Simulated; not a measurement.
A rate constant, worked out

An elementary step of C2H3ClF2, closed shell (C₂H₃ClF₂ (FCC(F)Cl) → C₂H₂F₂ (FC=CF) + HCl; Cl–C, C–H broken or loosened, Cl–H formed or tightened). The start structure is the reactant molecule, and the electronic barrier above it is 2.996 eV by CCSD(T) at an estimated basis limit (MP2 extrapolated from triple and quadruple zeta, plus CCSD(T) − MP2 in triple zeta). Computed with an electronic-structure code (basis: def2-TZVPP and def2-QZVPP); correlated methods freeze the cores. Extrapolation: Hartree–Fock as exp(−7.88 √X), correlation as X^−2.97. Harmonic wavenumbers at PBE0-D4/def2-TZVP, in cm⁻¹:

Start: 114, 219, 368, 420, 502, 712, 1023, 1094, 1127, 1136, 1248, 1325, 1331, 1431, 1493, 3063, 3113, 3133.

Saddle: 1560i, 124, 197, 308, 386, 406, 519, 902, 935, 1155, 1209, 1251, 1282, 1314, 1477, 1655, 3169, 3234.

(1) Work out the transition-state-theory rate constant at 600 K from these numbers alone (harmonic vibrations; rotation, path degeneracy and anharmonicity left out), and the Wigner tunnelling factor. Use 1 cm⁻¹ = 1.2398 × 10⁻⁴ eV and k_B = 8.617 × 10⁻⁵ eV/K.

The T1 diagnostic stays at or below 0.022.

Results:

(1) Zero-point energies, half the sums: start 22852/2 cm⁻¹ = 1.4166 eV; saddle, real modes only, 19523/2 cm⁻¹ = 1.2103 eV.
Barrier with zero-point energy: 2.996 + 1.2103 − 1.4166 = 2.7897 eV.
k_BT = 0.05170 eV, so the barrier is 53.96 k_BT.
Vibrational partition functions from the zero-point level, ln q = −Σ ln(1 − exp(−hν/k_BT)): start 4.373, saddle 4.851.
k = (k_BT/h) exp(ln q‡ − ln q) exp(−E0/k_BT), with log₁₀(k_BT/h in s⁻¹) = 13.10: log₁₀ k = 13.10 + (0.478 − 53.96)/2.3026 = -10.13, so k ≈ 7 × 10^(-11) s⁻¹.
Wigner factor: 1 + (hν‡/k_BT)²/24 = 1 + (3.74)²/24 = 1.58. A change of 1 kcal/mol (0.043 eV) in the barrier would change k by a factor of 2.3 at this temperature.

For scale, one of the runs: CCSD(T)/def2-TZVPP, 208 basis functions (an equivalent command: `dft run in.yaml --threads 4`). Hardware: 4 CPU threads, shared host. Wall time 86 s; peak host memory 3 GiB.
